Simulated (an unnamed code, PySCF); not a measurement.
Wanted: the gas-phase enthalpy of formation of CC[SiH3] [ethylsilane] at 298 K. Reaction (SMILES): CC[SiH3] [ethylsilane] + C (CH4) -> CC (C2H6) + C[SiH3] [methylsilane]; bond separation energy.

Structures are relaxed separately at B3LYP-D3(BJ)/def2-TZVP in the unnamed code. Valence correlation only, unless marked. UHF or UKS for open shells. No spin-orbit coupling. Non-relativistic. CBS(X,Y): correlation extrapolated as X^-3; Hartree-Fock from the larger set. [CCSD(T)-MP2]/basis is that difference in the basis named. Thermal terms are rigid-rotor harmonic-oscillator values from B3LYP-D3(BJ) frequencies (PySCF) at 298.15 K and 1 atm. 1 Eh = 627.5095 kcal/mol. PBE is always shown; the other two functionals were drawn at random. The atomisation route leaves out scalar relativity and anharmonic zero-point terms, the atoms' spin-orbit terms, and in the frozen-core level the core correlation. Atomic data: G2/97 table in ASE, which holds older values for B and Si.

Tabulated enthalpies of formation of the partners: C (CH4) -17.8 kcal/mol, ATcT 1.112; CC (C2H6) -20.0 kcal/mol, ATcT 1.112; C[SiH3] -7.0 kcal/mol, G2/97 table. G2/97 and CRC values are older and not checked against later work.

| level | computed ΔH of the reaction (kcal/mol) | ΔHf by atomisation and measured atoms (kcal/mol) |
|---|---|---|
| PBE/def2-TZVPD (unnamed code) | -0.8 | -6.5 |
| wB97M-V/def2-TZVPD (unnamed code) | -0.5 | -9.7 |
| wB97X-V/def2-TZVPD (unnamed code) | -0.6 | -11.7 |
| RI-MP2/CBS(cc-pV(T+d)Z,cc-pV(Q+d)Z)+[CCSD(T)-MP2]/cc-pV(T+d)Z (unnamed code) | -0.4 | -10.7 |

Problem. Derive ΔHf from the reaction at each level, and compare how far the levels part by the two routes.

Solution. 
The partners sum to -9.2 kcal/mol (products minus other reactants), so ΔHf = (-9.2 - ΔH):
- PBE/def2-TZVPD: -8.4
- wB97M-V/def2-TZVPD: -8.7
- wB97X-V/def2-TZVPD: -8.6
- RI-MP2/CBS(cc-pV(T+d)Z,cc-pV(Q+d)Z)+[CCSD(T)-MP2]/cc-pV(T+d)Z: -8.8
All levels span 0.4 kcal/mol by the reaction and 5.2 by atomisation; without PBE they span 0.2 and 2.0. The target has no sound value in the tables used.
